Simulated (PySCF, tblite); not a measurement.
# CH₈NO+, a complex of two parts as drawn: NMR shifts, interaction energy, spin-spin couplings and core binding energies, part 3 of 3

tblite 0.8.0 and PySCF 2.14.0. Atoms count from 0, parts from 1. The steps go on from the part before.

## (7) Indirect couplings: B3LYP/pcJ-1

Job settings and geometry (Å):

```
{"job": {"kind": "j", "xc": "B3LYP", "basis": "pcJ-1"}, "charge": 1, "multiplicity": 1, "parts": [{"atoms": "0-3", "charge": 1, "multiplicity": 1}, {"atoms": "4-10", "charge": 0, "multiplicity": 1}]}
O      0.502892     0.469772     0.269641
H     -0.438389     0.323557     0.411918
H      1.264563     0.680914    -1.173503
H      0.904664     0.529740     1.143089
C      2.040336    -0.620869    -2.641371
N      1.761054     0.736353    -2.105501
H      1.089701    -1.147527    -2.771445
H      2.663725    -1.158998    -1.920440
H      2.559196    -0.537252    -3.601237
H      2.622458     1.272034    -1.969698
H      1.171198     1.279241    -2.741886
```

Method: B3LYP/pcJ-1 indirect spin-spin coupling, non-relativistic, gas phase.

Log:

```text
coarse grid: 8200 points
cycle   1  E = -172.5894412914  dE =  2.579e-01  |g| = 6.646e-01  |ddm| = 2.021e+00
cycle   2  E = -172.5071262952  dE =  8.231e-02  |g| = 9.682e-01  |ddm| = 9.099e-01
cycle   3  E = -172.6645655431  dE = -1.574e-01  |g| = 4.745e-02  |ddm| = 5.678e-01
cycle   4  E = -172.6648933148  dE = -3.278e-04  |g| = 2.163e-02  |ddm| = 3.731e-02
cycle   5  E = -172.6649900026  dE = -9.669e-05  |g| = 5.137e-03  |ddm| = 1.408e-02
cycle   6  E = -172.6649954013  dE = -5.399e-06  |g| = 1.020e-03  |ddm| = 3.192e-03
final grid: 76384 points
cycle   7  E = -172.6913978819  dE = -8.642e-05  |g| = 6.212e-03  |ddm| = 1.179e-02
cycle   8  E = -172.6913936560  dE =  4.226e-06  |g| = 7.755e-03  |ddm| = 7.225e-03
cycle   9  E = -172.6914058422  dE = -1.219e-05  |g| = 4.584e-04  |ddm| = 3.939e-03
cycle  10  E = -172.6914058600  dE = -1.785e-08  |g| = 3.363e-04  |ddm| = 3.940e-04
cycle  11  E = -172.6914058831  dE = -2.306e-08  |g| = 3.874e-05  |ddm| = 1.827e-04
cycle  12  E = -172.6914058833  dE = -2.160e-10  |g| = 1.558e-05  |ddm| = 2.430e-05
converged SCF energy = -172.6914058833

Indirect spin-spin couplings (Hz)
  i      j    bonds     total        FC       PSO       DSO        SD
  0 O    1 H    1    -93.755   -82.688   -10.831    -0.117    -0.118
  0 O    2 H   99     11.555    10.923     1.400    -0.566    -0.202
  0 O    3 H    1    -93.648   -82.583   -10.833    -0.117    -0.115
  0 O    4 C   99      0.394     0.397    -0.016     0.004     0.008
  0 O    5 N   99     12.821    12.863    -0.163     0.007     0.113
  0 O    8 H   99     -0.815    -0.851    -0.104     0.146    -0.006
  0 O    9 H   99      1.370     1.300     0.010     0.078    -0.019
  0 O   10 H   99      1.337     1.281     0.004     0.079    -0.028
  1 H    2 H   99     -0.387    -0.177     1.830    -2.041         -
  1 H    3 H    2     -8.275    -9.051     7.970    -7.194         -
  1 H    5 N   99     -1.029    -1.040    -0.093     0.139    -0.036
  1 H    9 H   99     -0.341    -0.157     1.935    -2.120         -
  2 H    3 H   99     -0.349    -0.139     1.794    -2.004         -
  2 H    4 C    2     -2.823    -2.921     0.497    -0.366    -0.034
  2 H    5 N    1    -75.925   -74.761    -0.818    -0.284    -0.062
  2 H    6 H    3      2.866     2.989     0.407    -0.530         -
  2 H    7 H    3      3.002     3.124     0.381    -0.503         -
  2 H    8 H    3     14.564    14.589     3.351    -3.375         -
  2 H    9 H    2    -13.521   -13.534     3.787    -3.774         -
  2 H   10 H    2    -13.548   -13.559     3.782    -3.771         -
  3 H    5 N   99     -0.987    -0.996    -0.093     0.138    -0.036
  3 H   10 H   99     -0.332    -0.152     1.847    -2.026         -
  4 C    5 N    1     -5.023    -3.304    -0.664    -0.057    -0.998
  4 C    6 H    1    154.504   153.346     0.411     0.526     0.221
  4 C    7 H    1    154.783   153.628     0.405     0.526     0.224
  4 C    8 H    1    155.292   154.138     0.415     0.510     0.228
  4 C    9 H    2     -2.682    -2.852     0.688    -0.527     0.009
  4 C   10 H    2     -2.668    -2.838     0.689    -0.528     0.009
  5 N    6 H    2     -0.295    -0.201    -0.232     0.115     0.023
  5 N    7 H    2     -0.284    -0.190    -0.232     0.115     0.023
  5 N    8 H    2      0.507     0.561    -0.214     0.131     0.030
  5 N    9 H    1    -76.739   -74.702    -1.839    -0.211     0.013
  5 N   10 H    1    -76.755   -74.721    -1.836    -0.211     0.013
  6 H    9 H    3     17.079    17.176     3.701    -3.798         -
  6 H   10 H    3      3.126     3.319     0.816    -1.009         -
  7 H    9 H    3      2.984     3.179     0.836    -1.031         -
  7 H   10 H    3     17.064    17.161     3.701    -3.798         -
  8 H    9 H    3      3.039     3.254     0.845    -1.060         -
  8 H   10 H    3      2.876     3.092     0.869    -1.086         -
  9 H   10 H    2    -14.729   -14.726     4.529    -4.531         -

== part 1 alone, relaxed ==
coarse grid: 2952 points
cycle   1  E = -76.6726302036  dE =  3.733e-01  |g| = 3.731e-01  |ddm| = 1.099e+00
cycle   2  E = -76.6663795807  dE =  6.251e-03  |g| = 4.290e-01  |ddm| = 2.988e-01
cycle   3  E = -76.6941096271  dE = -2.773e-02  |g| = 4.607e-02  |ddm| = 1.704e-01
cycle   4  E = -76.6944401200  dE = -3.305e-04  |g| = 4.203e-03  |ddm| = 1.896e-02
cycle   5  E = -76.6944422852  dE = -2.165e-06  |g| = 2.843e-04  |ddm| = 1.704e-03
final grid: 27328 points
cycle   6  E = -76.7078311385  dE = -4.711e-05  |g| = 2.919e-03  |ddm| = 5.873e-03
cycle   7  E = -76.7078301836  dE =  9.548e-07  |g| = 3.851e-03  |ddm| = 2.461e-03
cycle   8  E = -76.7078324282  dE = -2.245e-06  |g| = 8.956e-05  |ddm| = 1.385e-03
cycle   9  E = -76.7078324288  dE = -5.489e-10  |g| = 1.126e-05  |ddm| = 2.763e-05
converged SCF energy = -76.7078324288

Indirect spin-spin couplings (Hz)
  i      j    bonds     total        FC       PSO       DSO        SD
  0 O    1 H    1   -126.525  -120.471    -6.277    -0.042     0.265
  0 O    2 H    1   -126.529  -120.476    -6.277    -0.042     0.265
  0 O    3 H    1   -126.526  -120.472    -6.277    -0.042     0.265
  1 H    2 H    2     -3.092    -3.092     8.015    -8.275     0.260
  1 H    3 H    2     -3.094    -3.095     8.015    -8.275     0.260
  2 H    3 H    2     -3.091    -3.091     8.016    -8.275     0.260

== part 2 alone, relaxed ==
coarse grid: 5248 points
cycle   1  E = -95.8211453274  dE = -2.563e-02  |g| = 3.815e-01  |ddm| = 1.742e+00
cycle   2  E = -95.7992436989  dE =  2.190e-02  |g| = 5.058e-01  |ddm| = 6.498e-01
cycle   3  E = -95.8544686951  dE = -5.522e-02  |g| = 3.446e-02  |ddm| = 3.571e-01
cycle   4  E = -95.8546361765  dE = -1.675e-04  |g| = 1.594e-02  |ddm| = 2.703e-02
cycle   5  E = -95.8546861275  dE = -4.995e-05  |g| = 4.303e-03  |ddm| = 1.072e-02
cycle   6  E = -95.8546901116  dE = -3.984e-06  |g| = 2.239e-04  |ddm| = 2.540e-03
final grid: 49064 points
cycle   7  E = -95.8678389423  dE = -3.113e-05  |g| = 4.684e-03  |ddm| = 9.074e-03
cycle   8  E = -95.8678358316  dE =  3.111e-06  |g| = 6.034e-03  |ddm| = 7.050e-03
cycle   9  E = -95.8678440254  dE = -8.194e-06  |g| = 3.332e-04  |ddm| = 3.941e-03
cycle  10  E = -95.8678440332  dE = -7.839e-09  |g| = 2.625e-04  |ddm| = 3.098e-04
cycle  11  E = -95.8678440470  dE = -1.375e-08  |g| = 2.018e-05  |ddm| = 1.428e-04
cycle  12  E = -95.8678440470  dE = -7.498e-11  |g| = 1.642e-06  |ddm| = 1.387e-05
converged SCF energy = -95.8678440470

Indirect spin-spin couplings (Hz)
  i      j    bonds     total        FC       PSO       DSO        SD
  0 C    1 N    1     -5.106    -4.226    -0.129    -0.048    -0.704
  0 C    2 H    1    133.303   131.707     0.906     0.564     0.126
  0 C    3 H    1    139.530   137.990     0.841     0.557     0.143
  0 C    4 H    1    139.508   137.967     0.841     0.557     0.143
  0 C    5 H    2     -2.060    -2.157     0.621    -0.589     0.065
  0 C    6 H    2     -2.059    -2.156     0.621    -0.589     0.065
  1 N    2 H    2      0.288     0.340    -0.278     0.200     0.025
  1 N    3 H    2     -3.098    -2.970    -0.276     0.145     0.003
  1 N    4 H    2     -3.085    -2.957    -0.276     0.145     0.003
  1 N    5 H    1    -67.165   -63.750    -2.982    -0.203    -0.230
  1 N    6 H    1    -67.161   -63.746    -2.982    -0.203    -0.230
  2 H    5 H    3      2.141     2.331     1.116    -1.371     0.065
  2 H    6 H    3      2.164     2.353     1.114    -1.368     0.065
  3 H    5 H    3     18.820    18.998     3.804    -3.963    -0.019
  3 H    6 H    3      3.129     3.227     1.017    -1.196     0.081
  4 H    5 H    3      3.154     3.251     1.014    -1.193     0.082
  4 H    6 H    3     18.820    18.998     3.804    -3.963    -0.019
  5 H    6 H    2     -8.729    -9.934     5.410    -4.701     0.497
```

Run time: 12 s. Hardware: 1 thread of Arm Neoverse V2, shared host; peak memory 0.73 GiB.

Beyond four bonds or across contacts, the largest of 1 Hz or more: O0–N5 12.8 Hz, O0–H2 11.6 Hz, O0–H9 1.4 Hz, O0–H10 1.3 Hz.

Couplings of 1 Hz or more over one to four bonds, nine at most for each number (isotopes 13C, 1H, 15N, 17O):

```csv
pair,bonds,J (Hz),Fermi contact (Hz),dihedral (°)
C4–H8,1,155.3,154.1,–
C4–H7,1,154.8,153.6,–
C4–H6,1,154.5,153.3,–
O0–H1,1,-93.8,-82.7,–
O0–H3,1,-93.6,-82.6,–
N5–H10,1,-76.8,-74.7,–
N5–H9,1,-76.7,-74.7,–
H2–N5,1,-75.9,-74.8,–
C4–N5,1,-5.0,-3.3,–
H9–H10,2,-14.7,-14.7,–
H2–H10,2,-13.5,-13.6,–
H2–H9,2,-13.5,-13.5,–
H1–H3,2,-8.3,-9.1,–
H2–C4,2,-2.8,-2.9,–
C4–H9,2,-2.7,-2.9,–
C4–H10,2,-2.7,-2.8,–
H6–H9,3,17.1,17.2,-180
H7–H10,3,17.1,17.2,-179
H2–H8,3,14.6,14.6,-180
H6–H10,3,3.1,3.3,-60
H8–H9,3,3.0,3.3,-59
H2–H7,3,3.0,3.1,-59
H7–H9,3,3.0,3.2,61
H8–H10,3,2.9,3.1,60
H2–H6,3,2.9,3.0,60
```

The spin-dipole term was solved for some atoms only; pairs without it lack that part.

Quadrupole couplings from the field gradients of the same density:

```csv
atom,isotope,eQq/h (MHz),η
O0,17O,11.6,0.64
N5,14N,-1.257,0.20
```

## (8) X-ray photoelectron lines: SCAN, X2C

Same as in step 7 but for these lines:

```diff
@@ -1,2 +1,2 @@
-{"job": {"kind": "j", "xc": "B3LYP", "basis": "pcJ-1"}, "charge": 1, "multiplicity": 1, "parts": [{"atoms": "0-3", "charge": 1, "multiplicity": 1}, {"atoms": "4-10", "charge": 0, "multiplicity": 1}]}
+{"job": {"kind": "xps", "holes": 3}, "charge": 1, "multiplicity": 1, "parts": [{"atoms": "0-3", "charge": 1, "multiplicity": 1}, {"atoms": "4-10", "charge": 0, "multiplicity": 1}]}
 O      0.502892     0.469772     0.269641
```

With the program's defaults for keys left out, this is: delta-SCF UKS SCAN, pcX-2 on the ionised atom, pcseg-1 elsewhere, spin-free X2C.

Log:

```text
ground state, core basis on atom 0 (O), 113 functions
  cycle   1  E = -172.60349681  |g| = 7.19e-01
  cycle   2  E = -172.44714940  |g| = 1.19e+00
  cycle   3  E = -172.69003983  |g| = 7.71e-02
  cycle   4  E = -172.69090342  |g| = 3.25e-02
  cycle   5  E = -172.69114512  |g| = 7.84e-03
  cycle   6  E = -172.69115572  |g| = 2.16e-03
  cycle   7  E = -172.69115733  |g| = 1.23e-03
  cycle   8  E = -172.69115780  |g| = 4.45e-05
  E(ground) = -172.69702461 Eh
hole in O 1s of atom 0
  cycle   1  E = -151.88936691  |g| = 2.21e+00
  cycle   2  E = -151.73296046  |g| = 2.00e+00
  cycle   3  E = -152.64588096  |g| = 2.91e-01
  cycle   4  E = -152.66278497  |g| = 5.37e-02
  cycle   5  E = -152.66335332  |g| = 3.85e-02
  cycle   6  E = -152.66398109  |g| = 4.22e-03
  cycle   7  E = -152.66398777  |g| = 1.62e-03
  cycle   8  E = -152.66398915  |g| = 8.76e-04
  cycle   9  E = -152.66398954  |g| = 1.40e-04
  E(ion) = -152.67141700 Eh   <S^2> = 0.7608   hole on atom = 1.000   binding energy = 544.925 eV
ground state, core basis on atom 4 (C), 113 functions
  cycle   1  E = -172.66268657  |g| = 6.16e-02
  cycle   2  E = -172.66252224  |g| = 4.19e-02
  cycle   3  E = -172.66270677  |g| = 2.71e-02
  cycle   4  E = -172.66283787  |g| = 1.99e-03
  cycle   5  E = -172.66283819  |g| = 5.20e-04
  cycle   6  E = -172.66283747  |g| = 3.07e-05
  E(ground) = -172.67094263 Eh
hole in C 1s of atom 4
  cycle   1  E = -161.18624412  |g| = 1.49e+00
  cycle   2  E = -158.20574436  |g| = 2.41e+00
  cycle   3  E = -161.28092939  |g| = 1.04e+00
  cycle   4  E = -161.67567340  |g| = 3.25e-01
  cycle   5  E = -161.71571101  |g| = 1.32e-01
  cycle   6  E = -161.72230295  |g| = 3.30e-02
  cycle   7  E = -161.72263286  |g| = 1.68e-02
  cycle   8  E = -161.72274232  |g| = 2.07e-03
  cycle   9  E = -161.72274530  |g| = 9.07e-04
  cycle  10  E = -161.72274679  |g| = 3.00e-04
  E(ion) = -161.72974587 Eh   <S^2> = 0.7681   hole on atom = 1.000   binding energy = 297.725 eV
ground state, core basis on atom 5 (N), 113 functions
  cycle   1  E = -172.67512040  |g| = 7.31e-02
  cycle   2  E = -172.67509276  |g| = 1.93e-02
  cycle   3  E = -172.67507125  |g| = 2.20e-02
  cycle   4  E = -172.67517641  |g| = 1.97e-03
  cycle   5  E = -172.67517734  |g| = 1.72e-04
  E(ground) = -172.68120163 Eh
hole in N 1s of atom 5
  cycle   1  E = -156.79174294  |g| = 1.85e+00
  cycle   2  E = -156.23823744  |g| = 2.01e+00
  cycle   3  E = -157.40683431  |g| = 4.05e-01
  cycle   4  E = -157.44298105  |g| = 2.25e-01
  cycle   5  E = -157.46040104  |g| = 4.37e-02
  cycle   6  E = -157.46107024  |g| = 7.19e-03
  cycle   7  E = -157.46109265  |g| = 3.13e-03
  cycle   8  E = -157.46109762  |g| = 1.12e-03
  cycle   9  E = -157.46109900  |g| = 2.91e-04
  E(ion) = -157.46607360 Eh   <S^2> = 0.7644   hole on atom = 1.000   binding energy = 414.025 eV

== part 1 alone, relaxed ==
ground state, core basis on atom 0 (O), 60 functions
  cycle   1  E = -76.72568396  |g| = 4.25e-01
  cycle   2  E = -76.70535111  |g| = 5.46e-01
  cycle   3  E = -76.75126568  |g| = 5.35e-02
  cycle   4  E = -76.75169893  |g| = 6.71e-03
  cycle   5  E = -76.75170527  |g| = 4.29e-04
  E(ground) = -76.75028295 Eh
hole in O 1s of atom 0
  cycle   1  E = -55.71648412  |g| = 2.19e+00
  cycle   2  E = -55.62298494  |g| = 1.92e+00
  cycle   3  E = -56.44245649  |g| = 2.66e-01
  cycle   4  E = -56.45613399  |g| = 1.54e-02
  cycle   5  E = -56.45619822  |g| = 4.30e-03
  cycle   6  E = -56.45620561  |g| = 1.33e-03
  cycle   7  E = -56.45620643  |g| = 2.63e-04
  E(ion) = -56.45616415 Eh   <S^2> = 0.7601   hole on atom = 1.000   binding energy = 552.231 eV

== part 2 alone, relaxed ==
ground state, core basis on atom 0 (C), 84 functions
  cycle   1  E = -95.80654679  |g| = 4.21e-01
  cycle   2  E = -95.76490872  |g| = 5.92e-01
  cycle   3  E = -95.84810324  |g| = 4.05e-02
  cycle   4  E = -95.84839447  |g| = 1.83e-02
  cycle   5  E = -95.84846047  |g| = 6.67e-03
  cycle   6  E = -95.84846943  |g| = 4.68e-04
  E(ground) = -95.85162775 Eh
hole in C 1s of atom 0
  cycle   1  E = -84.59287852  |g| = 1.50e+00
  cycle   2  E = -84.05964992  |g| = 1.74e+00
  cycle   3  E = -85.09677934  |g| = 3.16e-01
  cycle   4  E = -85.12798776  |g| = 1.23e-01
  cycle   5  E = -85.13385371  |g| = 3.81e-02
  cycle   6  E = -85.13447433  |g| = 6.68e-03
  cycle   7  E = -85.13451138  |g| = 2.69e-03
  cycle   8  E = -85.13452006  |g| = 1.27e-03
  cycle   9  E = -85.13452229  |g| = 2.02e-04
  E(ion) = -85.13710049 Eh   <S^2> = 0.7710   hole on atom = 1.000   binding energy = 291.557 eV
ground state, core basis on atom 1 (N), 84 functions
  cycle   1  E = -95.86145050  |g| = 7.61e-02
  cycle   2  E = -95.86136318  |g| = 3.26e-02
  cycle   3  E = -95.86135323  |g| = 3.35e-02
  cycle   4  E = -95.86157526  |g| = 2.18e-03
  cycle   5  E = -95.86157563  |g| = 5.20e-04
  cycle   6  E = -95.86157651  |g| = 4.05e-05
  E(ground) = -95.86411313 Eh
hole in N 1s of atom 1
  cycle   1  E = -80.29836639  |g| = 1.85e+00
  cycle   2  E = -79.83203726  |g| = 1.96e+00
  cycle   3  E = -80.94257861  |g| = 3.33e-01
  cycle   4  E = -80.97448576  |g| = 4.70e-02
  cycle   5  E = -80.97514412  |g| = 2.58e-02
  cycle   6  E = -80.97546855  |g| = 5.80e-03
  cycle   7  E = -80.97548605  |g| = 1.27e-03
  cycle   8  E = -80.97548670  |g| = 4.55e-04
  E(ion) = -80.97703323 Eh   <S^2> = 0.7645   hole on atom = 1.000   binding energy = 405.098 eV
```

It took 18 s on 1 thread of Arm Neoverse V2, shared host; peak memory 0.43 GiB.

The holes in one table. −ε is the ground-state orbital energy:

```csv
hole,stands for,ΔSCF (eV),−ε (eV),⟨S²⟩
O1s on O0,O0,544.92,522.0,0.761
C1s on C4,C4,297.73,279.9,0.768
N1s on N5,N5,414.02,394.1,0.764
```

## (9) Comparing the runs

Energies in kcal/mol, with wall time:

```csv
run,counterpoise,BSSE,electrostatic,Pauli,orbital,dispersion,time
wB97M-D3(BJ)/def2-TZVPD,-146.9,0.32,-52.74,63.17,-156.3,-1.39,40 s
PBE0-D3(BJ)/def2-TZVPD,-149.7,0.32,-54.22,61.87,-156.8,-0.84,16 s
```

## (10) What came out

The summary covers parts 1 to 3.

```
                                                   quantity                                                                                  value
                                  binding energy (GFN2-xTB)                           -58.36 kcal/mol (rough: tight binding is poor for bare ions)
                                                point group                                                                                     C1
                       rotational constants (main isotopes)                                                                  24.86, 4.18, 3.80 GHz
                         shieldings of C, H (PBE0/pcSseg-2)  C4 154.5, H2 19.7, H10 27.5, H9 27.5, H8 28.3, H7 28.3, H6 28.3, H1 28.7 ppm and more
 interaction energy, counterpoise (wB97M-D3(BJ)/def2-TZVPD)                                                                        -146.9 kcal/mol
                                        superposition error                                                                          0.32 kcal/mol
                          binding energy (with deformation)                                                                        -69.34 kcal/mol
                largest coupling of the table (B3LYP/pcJ-1)                                                                ¹J(C,H) C4–H8, 155.3 Hz
                           O1s binding energies, SCAN/pcX-2                                                                           O0 544.92 eV
                           C1s binding energies, SCAN/pcX-2                                                                           C4 297.73 eV
                           N1s binding energies, SCAN/pcX-2                                                                           N5 414.02 eV
range of the interaction energy over the runs of this table                                                              -149.7 to -146.9 kcal/mol
```

Bonds broke on relaxing, so the results belong to the rearranged structure. New bonds formed on relaxing, so the results belong to the rearranged structure. In the one minimum found, at its xTB geometry, the leading contact, judged by the atoms' radii, is H2···N5 (bond, 1.06 Å). A later relaxation moves these distances. The start of the PBE0/def2-SVPD relaxation was shaken at random by about 0.01 Å, so part of the energy gained, and of the first lengths quoted, undoes that. The optimisation took 6 steps and gained 0.064 eV; among the close pairs (by a distance rule), C4–H8 changed most, from 1.063 to 1.094 Å. At this geometry H2 has moved to N5 of another part (1.06 Å), so this energy is mostly that of cutting a chemical bond between strained fragments, not an intermolecular interaction. The parts are strongly deformed in the cluster, so the interaction energy holds bonds cut by the partition and is not to be read as the attraction of intact molecules. The interaction energy runs from -149.7 (PBE0-D3(BJ)/def2-TZVPD) to -146.9 kcal/mol (wB97M-D3(BJ)/def2-TZVPD).
